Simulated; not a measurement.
A nudged elastic band was laid between two geometries of C3H6N2 (11 atoms, charge 0, multiplicity 1).

All numbers below come from an electronic-structure code, RKS PBE0-D4/def2-SVP.

```json
{"movable images": "7", "climbing image": "yes", "spring": "5.0 eV/Å²", "optimiser": "quadratic models (default)", "start path": "through a guess of the saddle point", "force threshold": "0.05 eV/Å", "iteration limit": "60", "end points": "relaxed"}
```

Initial state:

```xyz
11
Properties=species:S:1:pos:R:3
C -0.770 -0.218 -1.390
N -0.375 0.578 -0.250
C 0.067 -0.147 0.872
C 1.156 0.280 1.706
N 1.512 -0.671 0.966
H -1.179 0.433 -2.178
H 0.047 -0.826 -1.827
H -1.574 -0.910 -1.093
H 0.278 1.313 -0.506
H -0.695 -0.835 1.264
H 1.600 0.945 2.456
```

Final state:

```xyz
11
Properties=species:S:1:pos:R:3
C -0.586 -0.262 -1.336
N -0.570 0.629 -0.202
C -0.139 0.095 1.021
C 0.803 0.902 1.938
N 1.251 -0.135 1.314
H -1.019 0.247 -2.210
H 0.411 -0.654 -1.630
H -1.227 -1.131 -1.117
H -0.131 1.522 -0.405
H -0.843 -0.615 1.477
H 2.115 -0.656 1.169
```

What changes between the two ends?

Bonds broken: C4–H11. Bonds formed: N5–H11.

Give the energies along the band, and the barrier.

It converged. The highest image is number 4 of 0 to 8, 2.93 eV above the first end and 1.68 eV above the last; the last end lies 1.25 eV above the first. Neighbouring images differ by up to 1.4 eV, so the band resolves the path poorly. A vibrational analysis at the climbing image gives one clearly imaginary mode, 1377i cm⁻¹: a first-order saddle point. The orbitals stay closed-shell, which can raise the energy where a bond breaks towards radicals; this wasn't checked here.

```csv
image,path coordinate (Å),energy (eV),C4–H11 (Å),N5–H11 (Å)
0,0.00,0.00,1.10,2.20
1,0.53,0.02,1.10,2.20
2,1.06,0.23,1.09,2.13
3,1.59,1.51,1.08,1.77
4,2.12,2.93,1.24,1.25
5,2.54,2.33,1.65,1.04
6,2.96,1.66,1.98,1.01
7,3.38,1.31,2.15,1.02
8,3.80,1.25,2.18,1.02
```

What is the geometry of the highest image?


```xyz
11
Properties=species:S:1:pos:R:3:forces:R:3
C -0.635 -0.259 -1.376 -0.01 -0.01 0.00
N -0.557 0.599 -0.216 0.00 0.00 -0.01
C -0.032 0.035 0.955 -0.01 0.00 0.00
C 1.109 0.742 1.581 0.01 0.01 0.00
N 1.384 -0.409 0.925 0.00 0.00 0.01
H -1.137 0.271 -2.198 0.00 0.00 0.00
H 0.347 -0.622 -1.741 0.00 0.01 0.01
H -1.244 -1.146 -1.139 0.00 0.00 0.00
H -0.172 1.515 -0.420 0.00 0.00 0.00
H -0.725 -0.584 1.542 0.01 -0.01 0.00
H 1.728 -0.198 2.109 0.00 0.00 0.00
```

The run took 4.3 min on 2 threads of Arm Neoverse V1, with other jobs on the host, peak memory 0.21 GiB.
